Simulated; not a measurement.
Rutile MnF2: collinear magnetic orders (afm, fm) were started and relaxed (plane waves, PAW, no spin–orbit coupling) with LDA; PBE; PBEsol.

**Question.** Which order lies lowest at each level, and by how much?

**Answer.** Energies above the lowest order that was run (meV/atom):

```
level   afm    fm  lowest
------  ---  ----  ------
LDA     0.0  31.2     afm
PBE     0.0  17.2     afm
PBEsol  0.0  21.2     afm
```

A dash marks an order that was not run or did not survive the relaxation; orders outside this list were not searched, and differences under about 1 meV/atom are too close to call.

The program is a code for electronic structure.
